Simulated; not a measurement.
Input:

Input:
```yaml
crystal:
  periodic: [false, false, false]
  atoms:
    - {symbol: C, position_ang: [-0.00541272, 0.00514807, 0.86088345]}
    - {symbol: C, position_ang: [-0.00020344, -0.64634739, -0.49579893]}
    - {symbol: C, position_ang: [0.00648613, 0.64037189, -0.50345144]}
    - {symbol: H, position_ang: [0.90225350, 0.00400638, 1.46236727]}
    - {symbol: H, position_ang: [-0.92057007, 0.01341463, 1.45085018]}
    - {symbol: H, position_ang: [-0.00162276, -1.57792247, -1.03216063]}
    - {symbol: H, position_ang: [0.01471952, 1.56546606, -1.05085530]}
basis:
  gaussian:
    orbitals: def2-TZVPD
hamiltonian:
  xc: {name: wB97X}
total_charge: -1
magnetization: {spin_polarized: true, initial_magnetization: 1}
```

Q: Which total energy does the run end on?

A: -116.55644 Eh (wB97X/def2-TZVPD). The basis has 147 functions.
